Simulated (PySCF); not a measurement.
**From orbital energies to excitation energies**

C5H8O.
Atom-mapped SMILES: `[CH2:1]1[CH2:2][C@@H:3]2[O:4][C@@H:5]2[CH2:6]1` (hydrogens: H7, H8 on C1; H9, H10 on C2; H11 on C3; H12 on C5; H13, H14 on C6)

Geometry (GFN2-xTB, Å), atoms numbered from 1 in this order:
```xyz
14
C5H8O angstrom
C      0.6812   -0.9643    0.1943
C      1.1140    0.4998    0.3731
C     -0.1941    1.2609    0.3236
O     -1.2314    0.7000    1.0788
C     -1.2155    0.4139   -0.2922
C     -0.5967   -0.9190   -0.6586
H      0.4427   -1.3870    1.1698
H      1.4610   -1.5690   -0.2647
H      1.7444    0.8326   -0.4534
H      1.6503    0.6560    1.3080
H     -0.1918    2.3409    0.2418
H     -2.0413    0.8072   -0.8723
H     -0.3645   -0.9157   -1.7249
H     -1.2589   -1.7568   -0.4454
```

Method: TDDFT B3LYP/def2-SVPD, vertical, gas phase, core orbitals frozen in the response (PySCF).

Orbital energies (eV): HOMO-3 -9.51, HOMO-2 -9.49, HOMO-1 -8.04, HOMO -7.37, LUMO 0.52, LUMO+1 1.14, LUMO+2 1.21.

Computed singlets:

```json
{"state": "S1", "E (eV)": "7.05", "f": "0.0053"}
{"state": "S2", "E (eV)": "7.61", "f": "0.015"}
{"state": "S3", "E (eV)": "7.65", "f": "0.045"}
{"state": "S4", "E (eV)": "7.73", "f": "0.013"}
{"state": "S5", "E (eV)": "8.06", "f": "0.0038"}
{"state": "S6", "E (eV)": "8.28", "f": "0.0005"}
{"state": "S7", "E (eV)": "8.30", "f": "0.0021"}
{"state": "S8", "E (eV)": "8.38", "f": "0.0049"}
```

Assign a leading configuration to S1, S2, S3, S4, S6 and S8 and set E beside the orbital difference Δε.

```json
{"state": "S1", "leading configuration": "HOMO→LUMO", "weight": "0.97", "Δε (eV)": "7.90", "E (eV)": "7.05", "E − Δε (eV)": "-0.85", "f": "0.0053", "other configurations": "–"}
{"state": "S2", "leading configuration": "HOMO→LUMO+1", "weight": "0.84", "Δε (eV)": "8.52", "E (eV)": "7.61", "E − Δε (eV)": "-0.91", "f": "0.015", "other configurations": "H-1→L (13%)"}
{"state": "S3", "leading configuration": "HOMO-1→LUMO", "weight": "0.85", "Δε (eV)": "8.56", "E (eV)": "7.65", "E − Δε (eV)": "-0.91", "f": "0.045", "other configurations": "H→L+1 (14%)"}
{"state": "S4", "leading configuration": "HOMO→LUMO+2", "weight": "0.98", "Δε (eV)": "8.59", "E (eV)": "7.73", "E − Δε (eV)": "-0.86", "f": "0.013", "other configurations": "–"}
{"state": "S6", "leading configuration": "HOMO-1→LUMO+1", "weight": "0.97", "Δε (eV)": "9.18", "E (eV)": "8.28", "E − Δε (eV)": "-0.90", "f": "0.0005", "other configurations": "–"}
{"state": "S8", "leading configuration": "HOMO-1→LUMO+2", "weight": "0.93", "Δε (eV)": "9.25", "E (eV)": "8.38", "E − Δε (eV)": "-0.87", "f": "0.0049", "other configurations": "–"}
```

E − Δε runs from -0.91 to -0.85 eV. Among themselves, these states come in the order of their orbital differences.

H and L stand for HOMO and LUMO. The other states: S5 8.06 eV, f 0.0038, H→L+3 (92%); S7 8.30 eV, f 0.0021, H→L+4 (76%), H→L+8 (9%).

Which computed triplets share their leading configuration (75% or more) with a singlet, and how far apart are the partners?

```csv
configuration,triplet,E(T) (eV),singlet,E(S) (eV),E(S) − E(T) (eV)
HOMO→LUMO,T1,6.92,S1,7.05,+0.13
HOMO→LUMO+1,T2,7.46,S2,7.61,+0.14
HOMO-1→LUMO,T3,7.56,S3,7.65,+0.10
```

The 3 triplets are Tamm–Dancoff values, the singlets full response.

Summed over the main configurations (up to three a state, each over 8%) of all 8 singlets, the electron leaves HOMO with weight 4.71 and HOMO-1 with weight 2.88.

On one thread, Arm Neoverse V1, shared host, this took 21 s.

One conformer stands for the species.
